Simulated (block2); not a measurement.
**HNO2 (nitrous acid): DMRG/STO-3G**

What is the vertical singlet–triplet gap of HNO2 (nitrous acid) at DMRG/STO-3G? The job is set up through a Python script.

The results are computed with block2 0.5.4.

2 further runs of the same task are left out: 2 that didn't finish.

### Step 1. The structure to begin with

HNO2 has 4 atoms, charge 0, and is taken as a singlet. SMILES: `O=NO`. The coordinates come from a PBE0-D4/def2-TZVP relaxation.

Bond lengths: O1–N2 1.162 Å, N2–O3 1.397 Å, O3–H4 0.967 Å. Angles: O1–N2–O3 111.2°, N2–O3–H4 102.9°.

### Step 2. A single-point energy at DMRG/STO-3G

File dmrg.py:

```python
import numpy as np
from pyscf import cc, dft, gto, mcscf, mp, scf
from pyblock2._pyscf.ao2mo import integrals as itg
from pyblock2.driver.core import DMRGDriver, SymmetryTypes

mol = gto.M(atom="""
O      0.413650     0.047230     1.437260
N      0.320150    -0.419400     0.377370
O     -0.362650     0.434660    -0.492650
H     -0.371140    -0.062490    -1.321980
""", basis="sto-3g", spin=0, verbose=4)
print("basis functions: %d" % (mol.nao))
mf = scf.RHF(mol)
mf.conv_tol = 1e-10
mf.max_cycle = 200
mf.kernel()
if not mf.converged:
    mf = mf.newton().run(mf.mo_coeff, mf.mo_occ)
print("E(SCF): %.10f" % (mf.e_tot))
ref = mf
pt = mp.MP2(ref, frozen=3).run()
mycc = cc.CCSD(ref, frozen=3)
mycc.max_cycle = 150
mycc.kernel()
print(f"E(MP2): {pt.e_tot:.10f}")
if mycc.converged:
    print("E(CCSD): %.10f" % (mycc.e_tot))
    print(f"E(CCSD(T)): {mycc.e_tot + mycc.ccsd_t():.10f}")
    print("T1: %.4f" % (mycc.get_t1_diagnostic()))
ks = dft.RKS(mol, xc="camb3lyp").set(conv_tol=1e-9, verbose=3).run()
if ks.converged:
    print(f"E(CAM-B3LYP): {ks.e_tot:.8f}")
ks = dft.RKS(mol, xc="bhandhlyp").set(conv_tol=1e-9, verbose=3).run()
if ks.converged:
    print(f"E(BHLYP): {ks.e_tot:.8f}")
ks = dft.RKS(mol, xc="pbe").set(conv_tol=1e-9, verbose=3).run()
if ks.converged:
    print(f"E(PBE): {ks.e_tot:.8f}")
ks = dft.RKS(mol, xc="hse06").set(conv_tol=1e-9, verbose=3).run()
if ks.converged:
    print("E(HSE06): %.8f" % (ks.e_tot))
ks = dft.RKS(mol, xc="tpssh").set(conv_tol=1e-9, verbose=3).run()
if ks.converged:
    print("E(TPSSh): %.8f" % (ks.e_tot))
occ_no, mo = mcscf.addons.make_natural_orbitals(cc.CCSD(mf, frozen=3).run())
mf.mo_coeff = mo
ncas, n_elec, spin, ecore, h1e, g2e, orb_sym = itg.get_rhf_integrals(mf, ncore=3, ncas=13, pg_symm=False, g2e_symm=1)
driver = DMRGDriver(scratch="./tmp", symm_type=SymmetryTypes.SU2, stack_mem=1500 << 20, n_threads=1)
idx = driver.orbital_reordering(h1e, g2e, method="gaopt")
print("orbital order:", idx.tolist())
h1e = h1e[np.ix_(idx, idx)]
g2e = g2e[np.ix_(idx, idx, idx, idx)]
orb_sym = np.array(orb_sym)[idx]
driver.initialize_system(n_sites=ncas, n_elec=n_elec, spin=spin, orb_sym=orb_sym)
mpo = driver.get_qc_mpo(h1e=h1e, g2e=g2e, ecore=ecore, iprint=0)
ket = driver.get_random_mps(tag="GS", bond_dim=50, nroots=1)
bond_dims = [50] * 3 + [100] * 4
noises = [0.0001] * 3 + [1e-05] * 4 + [0]
thrds = [1e-07] * 7
e = driver.dmrg(mpo, ket, n_sweeps=13, tol=1e-07, bond_dims=bond_dims, noises=noises, thrds=thrds, iprint=1)
ms, dws, es = driver.get_dmrg_results()
print("max discarded weight: %.3e" % (dws[-1]))
print("final energy: %.10f" % (e))
dm1 = driver.get_1pdm(ket)
print("occupation numbers:", np.round(np.linalg.eigvalsh(dm1)[::-1], 5).tolist())
c_act = mf.mo_coeff[:, 3:16][:, idx]
dm_ao = c_act @ dm1 @ c_act.T + 2 * mf.mo_coeff[:, :3] @ mf.mo_coeff[:, :3].T
print("dipole / D:", np.round(scf.hf.dip_moment(mol, dm_ao, verbose=0), 4).tolist())
print("max block entropy: %.4f" % (max(driver.get_bipartite_entanglement(ket))))
csf, coef = driver.get_csf_coefficients(ket, cutoff=0.05, iprint=1)
print(f"c0^2: {np.max(np.abs(coef)) ** 2:.4f}")
ci = mcscf.CASCI(mf, 13, (9, 9))
ci.fix_spin_(ss=0)
ci.fcisolver.conv_tol = 1e-10
ci.fcisolver.max_cycle = 200
ci.kernel()
print("exact diagonalisation: %.10f" % (ci.e_tot))
```

On the command line:

```sh
$ python dmrg.py
```

Standard output:

```text
[INPUT] verbose = 4
[INPUT] num. atoms = 4
[INPUT] num. electrons = 24
[INPUT] charge = 0
[INPUT] spin (= nelec alpha-beta = 2S) = 0
[INPUT] symmetry False subgroup None
[INPUT] Mole.unit = angstrom
[INPUT] Symbol           X                Y                Z      unit          X                Y                Z       unit  Magmom
[INPUT]  1 O      0.413650000000   0.047230000000   1.437260000000 AA    0.781685211426   0.089251764863   2.716027769792 Bohr   0.0
[INPUT]  2 N      0.320150000000  -0.419400000000   0.377370000000 AA    0.604995818780  -0.792551136643   0.713125947627 Bohr   0.0
[INPUT]  3 O     -0.362650000000   0.434660000000  -0.492650000000 AA   -0.685309179074   0.821388357303  -0.930973575267 Bohr   0.0
[INPUT]  4 H     -0.371140000000  -0.062490000000  -1.321980000000 AA   -0.701352953871  -0.118088985524  -2.498180142153 Bohr   0.0

nuclear repulsion = 70.5538671393817
number of shells = 10
number of NR pGTOs = 48
number of NR cGTOs = 16
basis = sto-3g
ecp = {}
CPU time:         0.41
basis functions: 16

******** <class 'pyscf.scf.hf.RHF'> ********
method = RHF
initial guess = minao
damping factor = 0
level_shift factor = 0
DIIS = <class 'pyscf.scf.diis.CDIIS'>
diis_start_cycle = 1
diis_space = 8
diis_damp = 0
SCF conv_tol = 1e-10
SCF conv_tol_grad = None
SCF max_cycles = 200
direct_scf = True
direct_scf_tol = 1e-13
chkfile to save SCF result = tmpdb_0tj58
max_memory 1800 MB (current use 108 MB)
Set gradient conv threshold to 1e-05
Initial guess from minao.
[... 25 lines left out ...]
converged SCF energy = -201.905001895017
[... 23 lines left out ...]
Init t2, MP2 energy = -202.062746508038  E_corr(MP2) -0.157744613021294
[... 15 lines left out ...]
CCSD converged
[... 15 lines left out ...]
converged SCF energy = -202.780544997765
[... 10 lines left out ...]
converged SCF energy = -202.782081997846
[... 10 lines left out ...]
converged SCF energy = -202.68094477497
[... 10 lines left out ...]
converged SCF energy = -202.709202542435
[... 10 lines left out ...]
converged SCF energy = -202.922801134997
[... 14 lines left out ...]
Init t2, MP2 energy = -202.062746508038  E_corr(MP2) -0.157744613021294
[... 15 lines left out ...]
CCSD converged
[... 25 lines left out ...]
Sweep =    4 | Direction =  forward | Bond dimension =  100 | Noise =  1.00e-05 | Dav threshold =  1.00e-07
Time elapsed =      5.512 | E =    -202.0989331312 | DE = -1.76e-04 | DW = 1.35075e-05

Sweep =    5 | Direction = backward | Bond dimension =  100 | Noise =  1.00e-05 | Dav threshold =  1.00e-07
Time elapsed =      7.255 | E =    -202.0989556522 | DE = -2.25e-05 | DW = 1.42030e-05

Sweep =    6 | Direction =  forward | Bond dimension =  100 | Noise =  1.00e-05 | Dav threshold =  1.00e-07
Time elapsed =      9.007 | E =    -202.0989644671 | DE = -8.81e-06 | DW = 1.42274e-05

Sweep =    7 | Direction = backward | Bond dimension =  100 | Noise =  0.00e+00 | Dav threshold =  1.00e-08
Time elapsed =     10.794 | E =    -202.0989648214 | DE = -3.54e-07 | DW = 1.36997e-05

Sweep =    8 | Direction =  forward | Bond dimension =  100 | Noise =  0.00e+00 | Dav threshold =  1.00e-08
Time elapsed =     12.601 | E =    -202.0989672390 | DE = -2.42e-06 | DW = 1.36592e-05

Sweep =    9 | Direction = backward | Bond dimension =  100 | Noise =  0.00e+00 | Dav threshold =  1.00e-08
Time elapsed =     14.363 | E =    -202.0989672486 | DE = -9.54e-09 | DW = 1.36542e-05

max discarded weight: 1.365e-05
final energy: -202.0989672486
occupation numbers: [1.99793, 1.99755, 1.99363, 1.98243, 1.97755, 1.97716, 1.97157, 1.94761, 1.90744, 0.12324, 0.06806, 0.02849, 0.02735]
dipole / D: [-0.2575, -0.3382, -1.3925]
max block entropy: 0.4112
DTRIE T =      0.002
Number of CSF =          7 (cutoff =      0.05)
Sum of weights of included CSF =    0.956650600336383

CSF          0 0222200222202  =   -0.939059682636993
CSF          1 0222200222220  =    0.178476694273327
CSF          2 0222202022202  =    0.112265147609267
CSF          3 02+220+-222-2  =   -0.108116232262080
CSF          4 022+2-02222+-  =   -0.086974342139073
CSF          5 2022200222202  =    0.079770459018813
CSF          6 022220+22-2+-  =   -0.068870436433077
c0^2: 0.8818

******** <class 'pyscf.mcscf.casci.CASCI'> ********
CAS (9e+9e, 13o), ncore = 3, nvir = 0
natorb = False
canonicalization = True
sorting_mo_energy = False
max_memory 1800 MB (current use 311 MB)
******** <class 'pyscf.fci.addons.SpinPenaltyFCISolver'> ********
max. cycles = 200
conv_tol = 1e-10
davidson only = True
linear dependence = 1e-12
level shift = 0.001
max iter space = 12
max_memory 1800 MB
nroots = 1
pspace_size = 400
spin = None
Density matrix diagonal elements [1.9978614  1.99740497 1.99330552 1.97597254 1.98221868 1.97740967
 1.97157539 1.94774081 1.90783349 0.12407129 0.06849754 0.02853862
 0.02757009]
CASCI converged
CASCI E = -202.099080206456  E(CI) = -80.7995279442463  S^2 = 0.0000000
exact diagonalisation: -202.0990802065
```

Wall time 42 s (1 thread of Arm Neoverse V2, shared host); peak memory 0.36 GiB.

### Step 3. The triplet: the energy at DMRG/STO-3G

File block2_dmrg.py:

```python
import numpy as np
from pyscf import cc, dft, gto, mcscf, mp, scf
from pyblock2._pyscf.ao2mo import integrals as itg
from pyblock2.driver.core import DMRGDriver, SymmetryTypes

mol = gto.M(atom="""
O      0.78168521     0.08925176     2.71602777
N      0.60499582    -0.79255114     0.71312595
O     -0.68530918     0.82138836    -0.93097358
H     -0.70135295    -0.11808899    -2.49818014
""", basis="sto-3g", unit="bohr", spin=2, verbose=4, max_memory=2000)
print("basis functions         : %d" % (mol.nao))
mf = scf.ROHF(mol)
mf.conv_tol = 1e-10
mf.max_cycle = 200
mf.kernel()
if not mf.converged:
    mf = mf.newton().run(mf.mo_coeff, mf.mo_occ)
print("E(SCF)                  : %.10f" % (mf.e_tot))
# MP2, CCSD and CCSD(T) with the same frozen core
ref = scf.UHF(mol).run(mf.make_rdm1(), conv_tol=1e-10)
pt = mp.MP2(ref, frozen=3).run()
mycc = cc.CCSD(ref, frozen=3)
mycc.max_cycle = 150
mycc.kernel()
print("MP2 total energy        : %.10f" % (pt.e_tot))
if mycc.converged:
    print(f"CCSD total energy       : {mycc.e_tot:.10f}")
    print("E(CCSD(T))              : %.10f" % (mycc.e_tot + mycc.ccsd_t()))
# a few density functionals on the same geometry and basis
ks = dft.UKS(mol, xc="camb3lyp").set(conv_tol=1e-9, verbose=3).run(mf.make_rdm1())
if ks.converged:
    print(f"E(CAM-B3LYP)            : {ks.e_tot:.8f}")
ks = dft.UKS(mol, xc="bhandhlyp").set(conv_tol=1e-9, verbose=3).run(mf.make_rdm1())
if ks.converged:
    print(f"E(BHLYP)                : {ks.e_tot:.8f}")
ks = dft.UKS(mol, xc="pbe").set(conv_tol=1e-9, verbose=3).run(mf.make_rdm1())
if ks.converged:
    print(f"E(PBE)                  : {ks.e_tot:.8f}")
ks = dft.UKS(mol, xc="hse06").set(conv_tol=1e-9, verbose=3).run(mf.make_rdm1())
if ks.converged:
    print(f"E(HSE06)                : {ks.e_tot:.8f}")
ks = dft.UKS(mol, xc="tpssh").set(conv_tol=1e-9, verbose=3).run(mf.make_rdm1())
if ks.converged:
    print(f"E(TPSSh)                : {ks.e_tot:.8f}")
# natural orbitals of MP2 give a compact matrix product state
occ_no, mo = mcscf.addons.make_natural_orbitals(mp.MP2(mf.to_uhf(), frozen=3).run())
mf.mo_coeff = mo
ncas, n_elec, spin, ecore, h1e, g2e, orb_sym = itg.get_rhf_integrals(mf, ncore=3, ncas=13, pg_symm=False, g2e_symm=1)
drv = DMRGDriver(scratch="./tmp", symm_type=SymmetryTypes.SU2, stack_mem=1500 << 20, n_threads=1)
# orbital ordering
idx = drv.orbital_reordering(h1e, g2e, method="fiedler")
print("orbital order:", idx.tolist())
h1e = h1e[np.ix_(idx, idx)]
g2e = g2e[np.ix_(idx, idx, idx, idx)]
orb_sym = np.array(orb_sym)[idx]
drv.initialize_system(n_sites=ncas, n_elec=n_elec, spin=spin, orb_sym=orb_sym)
mpo = drv.get_qc_mpo(h1e=h1e, g2e=g2e, ecore=ecore, iprint=0)
occs = np.array([1.8] * 8 + [1.0] * 2 + [0.2] * 3)[idx]
mps = drv.get_random_mps(tag="GS", bond_dim=25, nroots=1, occs=occs)
bond_dims = [25] * 2 + [50] * 4 + [75] * 3 + [100] * 2
noises = [0.001] * 2 + [0.0001] * 4 + [0.0001] * 3 + [1e-05] * 2 + [0]
thrds = [1e-08] * 11
e = drv.dmrg(mpo, mps, n_sweeps=17, tol=1e-06, bond_dims=bond_dims, noises=noises, thrds=thrds, iprint=2)
ms, dws, es = drv.get_dmrg_results()
print("max discarded weight    : %.3e" % (dws[-1]))
print(f"E(final)                : {e:.10f}")
dm1 = drv.get_1pdm(mps)
print("occupation numbers      :", np.round(np.linalg.eigvalsh(dm1)[::-1], 5).tolist())
c_act = mf.mo_coeff[:, 3:16][:, idx]
dm_ao = c_act @ dm1 @ c_act.T + 2 * mf.mo_coeff[:, :3] @ mf.mo_coeff[:, :3].T
print("dipole moment (debye)   :", np.round(scf.hf.dip_moment(mol, dm_ao, verbose=0), 4).tolist())
print("max block entropy       : %.4f" % (max(drv.get_bipartite_entanglement(mps))))
csf, coef = drv.get_csf_coefficients(mps, cutoff=0.05, iprint=1)
print("c0^2                    : %.4f" % (np.max(np.abs(coef)) ** 2))
# FCI check
ci = mcscf.CASCI(mf, 13, (10, 8))
ci.fix_spin_(ss=2)
ci.fcisolver.conv_tol = 1e-10
ci.fcisolver.max_cycle = 200
ci.kernel()
print("E(FCI)                  : %.10f" % (ci.e_tot))
```

On the command line:

```sh
$ python block2_dmrg.py
```

Standard output:

```text
[INPUT] verbose = 4
[INPUT] num. atoms = 4
[INPUT] num. electrons = 24
[INPUT] charge = 0
[INPUT] spin (= nelec alpha-beta = 2S) = 2
[INPUT] symmetry False subgroup None
[INPUT] Mole.unit = bohr
[INPUT] Symbol           X                Y                Z      unit          X                Y                Z       unit  Magmom
[INPUT]  1 O      0.413649999245   0.047229997427   1.437260000110 AA    0.781685210000   0.089251760000   2.716027770000 Bohr   0.0
[INPUT]  2 N      0.320150000646  -0.419400001777   0.377370001256 AA    0.604995820000  -0.792551140000   0.713125950000 Bohr   0.0
[INPUT]  3 O     -0.362650000490   0.434660001427  -0.492650002505 AA   -0.685309180000   0.821388360000  -0.930973580000 Bohr   0.0
[INPUT]  4 H     -0.371139997952  -0.062490002369  -1.321979998861 AA   -0.701352950000  -0.118088990000  -2.498180140000 Bohr   0.0

nuclear repulsion = 70.5538670821877
number of shells = 10
number of NR pGTOs = 48
number of NR cGTOs = 16
basis = sto-3g
ecp = {}
CPU time:         0.42
basis functions         : 16

******** <class 'pyscf.scf.rohf.ROHF'> ********
method = ROHF
initial guess = minao
damping factor = 0
level_shift factor = 0
DIIS = <class 'pyscf.scf.diis.CDIIS'>
diis_start_cycle = 1
diis_space = 8
diis_damp = 0
SCF conv_tol = 1e-10
SCF conv_tol_grad = None
SCF max_cycles = 200
direct_scf = True
direct_scf_tol = 1e-13
chkfile to save SCF result = tmp9y2at72b
max_memory 2000 MB (current use 108 MB)
num. doubly occ = 11  num. singly occ = 2
Set gradient conv threshold to 1e-05
[... 205 lines left out ...]
WARN: HOMO 0.0113284153465047 >= LUMO -0.0633610511958332
[... 75 lines left out ...]
 --> Site =    5-   6 .. Mmps =   25 Ndav =  14 E =   -201.2526790935 Error = 5.52e-05 FLOPS = 2.40e+09 Tdav = 0.02 T = 0.10
[... 26 lines left out ...]
 <-- Site =    0-   1 .. Mmps =   25 Ndav =   1 E =   -201.9993709630 Error = 3.12e-19 FLOPS = 1.44e+08 Tdav = 0.00 T = 0.01
[... 35 lines left out ...]
 <-- Site =    6-   7 .. Mmps =   50 Ndav =   7 E =   -202.0074057212 Error = 6.22e-05 FLOPS = 3.50e+09 Tdav = 0.04 T = 0.22
[... 26 lines left out ...]
 --> Site =   11-  12 .. Mmps =   27 Ndav =   1 E =   -202.0089643060 Error = 7.77e-21 FLOPS = 3.02e+08 Tdav = 0.00 T = 0.01
[... 35 lines left out ...]
 --> Site =    5-   6 .. Mmps =   75 Ndav =   6 E =   -202.0094174623 Error = 1.85e-05 FLOPS = 3.89e+09 Tdav = 0.07 T = 0.25
[... 26 lines left out ...]
 <-- Site =    0-   1 .. Mmps =   65 Ndav =   1 E =   -202.0097273954 Error = 2.89e-20 FLOPS = 6.13e+08 Tdav = 0.00 T = 0.01
[... 35 lines left out ...]
 <-- Site =    6-   7 .. Mmps =  100 Ndav =   6 E =   -202.0098604120 Error = 6.54e-06 FLOPS = 4.26e+09 Tdav = 0.14 T = 0.43
[... 26 lines left out ...]
 --> Site =   11-  12 .. Mmps =   51 Ndav =   1 E =   -202.0100781205 Error = 1.10e-20 FLOPS = 7.58e+08 Tdav = 0.00 T = 0.02
[... 35 lines left out ...]
 --> Site =    5-   6 .. Mmps =  100 Ndav =   4 E =   -202.0101544449 Error = 1.73e-05 FLOPS = 4.51e+09 Tdav = 0.16 T = 0.51
[... 21 lines left out ...]
 <-- Site =    5-   6 .. Mmps =  100 Ndav =   4 E =   -202.0101552218 Error = 1.68e-05 FLOPS = 4.45e+09 Tdav = 0.16 T = 0.51
 <-- Site =    4-   5 .. Mmps =  100 Ndav =   4 E =   -202.0101385353 Error = 1.22e-05 FLOPS = 4.33e+09 Tdav = 0.13 T = 0.27
 <-- Site =    3-   4 .. Mmps =  100 Ndav =   3 E =   -202.0100982312 Error = 2.97e-07 FLOPS = 4.04e+09 Tdav = 0.03 T = 0.11
 <-- Site =    2-   3 .. Mmps =  100 Ndav =   1 E =   -202.0100970591 Error = 2.74e-19 FLOPS = 2.67e+09 Tdav = 0.00 T = 0.05
 <-- Site =    1-   2 .. Mmps =   75 Ndav =   1 E =   -202.0100970591 Error = 8.12e-20 FLOPS = 1.68e+09 Tdav = 0.00 T = 0.03
 <-- Site =    0-   1 .. Mmps =   63 Ndav =   1 E =   -202.0100970591 Error = 3.40e-20 FLOPS = 6.48e+08 Tdav = 0.00 T = 0.02
[... 8 lines left out ...]
max discarded weight    : 1.683e-05
E(final)                : -202.0101552218
occupation numbers      : [1.99795, 1.99659, 1.99258, 1.98679, 1.97527, 1.97083, 1.96673, 1.94874, 1.03341, 1.02466, 0.05072, 0.02793, 0.02779]
dipole moment (debye)   : [-0.2962, -0.3407, -1.5238]
max block entropy       : 0.5239
DTRIE T =      0.002
Number of CSF =         12 (cutoff =      0.05)
Sum of weights of included CSF =    0.939375984605646

CSF          0 02220222-0-22  =   -0.929139490723747
CSF          1 0222022-20-22  =   -0.118386437120374
CSF          2 02220-2220-22  =   -0.099811482621745
CSF          3 0222022-2022-  =    0.093328612715197
CSF          4 02220-222022-  =    0.086986879294187
CSF          5 20220222-0-22  =    0.085618721165612
CSF          6 02222022-0-22  =    0.079509490132262
CSF          7 02220222-022-  =    0.076390678143140
CSF          8 0222--22+0-22  =    0.067760321113242
CSF          9 0222-22200-22  =    0.067588939241245
CSF         10 0222022+--22-  =    0.061509461480849
CSF         11 022202-22022-  =    0.058225113879527
c0^2                    : 0.8633

******** <class 'pyscf.mcscf.casci.CASCI'> ********
CAS (10e+8e, 13o), ncore = 3, nvir = 0
natorb = False
canonicalization = True
sorting_mo_energy = False
max_memory 2000 MB (current use 311 MB)
******** <class 'pyscf.fci.addons.SpinPenaltyFCISolver'> ********
max. cycles = 200
conv_tol = 1e-10
davidson only = True
linear dependence = 1e-12
level shift = 0.001
max iter space = 12
max_memory 2000 MB
nroots = 1
pspace_size = 400
spin = None
Density matrix diagonal elements [1.99775755 1.9943812  1.99076795 1.98259064 1.96194029 1.97260575
 1.94808308 1.93668054 1.0440375  1.0552455  0.05901748 0.02825743
 0.02863508]
CASCI converged
CASCI E = -202.010317963416  E(CI) = -80.7108678549795  S^2 = 2.0000000
E(FCI)                  : -202.0103179634
```

It took 38 s on 1 thread of Arm Neoverse V2, shared host; peak memory 0.33 GiB.

### Step 4. Results

Level: DMRG/STO-3G, 3 core orbitals frozen.

| quantity | value |
| --- | --- |
| run 1, DMRG/STO-3G: total energy | -202.09897 Eh |
| run 1, DMRG/STO-3G: dipole moment (of the density that the program reports) | 1.46 D |
| run 1, DMRG/STO-3G: T1 diagnostic of the CCSD step | 0.019 |
| triplet: total energy | -202.01016 Eh |
| triplet: dipole moment (of the density that the program reports) | 1.59 D |
| vertical energy of the triplet above the singlet | 2.417 eV |

At this shape the triplet lies 2.42 eV (233 kJ/mol) above the singlet. In a minimal basis such a difference can be off by several eV, whatever the method.
